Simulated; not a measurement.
**Energy of a hypothetical rhombohedral B (one atom per primitive cell) less that of α-phase B, by level of theory**

Both phases have space group No. 166 (R-3m), but α-phase B is built of B₁₂ icosahedra and the hypothetical one is a simple one-atom lattice. No measured value is used here.

```json
[
 {"level (code)": "PBE", "value (meV/atom)": "(withheld)"},
 {"level (code)": "PBEsol", "value (meV/atom)": "986"},
 {"level (code)": "PBE-D3(BJ)", "value (meV/atom)": "1003"}
]
```

Q: Fill in the missing entries.

A: 
- PBE, value (meV/atom): 1033

Each level is taken at its own relaxed cell. The program's density-functional and Hartree–Fock values are scalar-relativistic unless marked +SOC, with PAW data made under PBE.
